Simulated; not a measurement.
Zinc-blende MgS (metastable phase) was calculated with PBE-D4 (PAW).

Run with plane-wave cutoff 520 eV, scalar-relativistic PAW data made under PBE.

Computed at the level's own relaxed cell.

**Question.** What does this level give for the equilibrium volume per atom and lattice constant a?

**Answer.** 
equilibrium volume per atom: 22.39 Å³/atom
lattice constant a: 5.637 Å

Computed values are for the static lattice.

The program is a quantum-chemistry and plane-wave code.
